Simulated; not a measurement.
Born–Oppenheimer molecular dynamics of C2HClFN (6 atoms, charge 0, multiplicity 1). It starts from a relaxed structure.

All numbers below come from UKS CAM-B3LYP/STO-3G.

```json
{
  "ensemble": "NVE (velocity Verlet)",
  "time step": "0.25 fs",
  "steps asked": "150",
  "starting velocities drawn for": "1000 K",
  "seed": "529524"
}
```

First frame:

```xyz
6
Properties=species:S:1:pos:R:3
F 0.046 0.232 2.092
C -0.011 0.161 0.764
C -0.542 -0.159 -0.379
Cl -1.795 -0.830 -1.399
N 0.796 0.651 -0.492
H 1.547 -0.120 -0.633
```

(1) What does the run give?

(2) What happens to the structure?

(3) How do temperature and energy run in time?

## Answers

(1) The run went to its last step.

* steps done: 150
* time covered: 37.5 fs
* mean temperature over the second half: 384 K
* spread of the potential energy over the second half: 13.3 meV per atom
* mean potential energy of the second half above the start: 53.2 meV per atom

The conserved energy stayed within 0.047 meV per atom of its start (net change 0.038 meV per atom), so the integration is sound. A run of 0.037 ps of so small a system gives no equilibrium averages. Limits of this set-up: minimal basis.

(2) The same pairs are bonded in the first frame and the last. Pairs count as bonded within 1.25 times the sum of covalent radii (0.12 Å more for H–H). This is one draw of velocities; another would differ in detail.

(3) 
| time (fs) | T (K) | potential energy less start (eV) | conserved less start (meV/atom) |
| --- | --- | --- | --- |
| 0.0 | 1000 | 0.000 | 0.00 |
| 3.0 | 746 | 0.131 | 0.03 |
| 6.0 | 482 | 0.268 | 0.04 |
| 9.0 | 496 | 0.261 | 0.03 |
| 12.0 | 612 | 0.201 | 0.03 |
| 15.0 | 642 | 0.185 | 0.01 |
| 18.0 | 408 | 0.306 | 0.04 |
| 21.0 | 283 | 0.371 | 0.04 |
| 24.0 | 414 | 0.303 | 0.03 |
| 27.0 | 573 | 0.221 | 0.03 |
| 30.0 | 595 | 0.210 | 0.01 |
| 33.0 | 283 | 0.371 | 0.04 |
| 36.0 | 150 | 0.440 | 0.05 |

Time of the run: 4.2 min on 1 thread of Arm Neoverse V2, with other jobs on the host, peak memory 0.12 GiB.
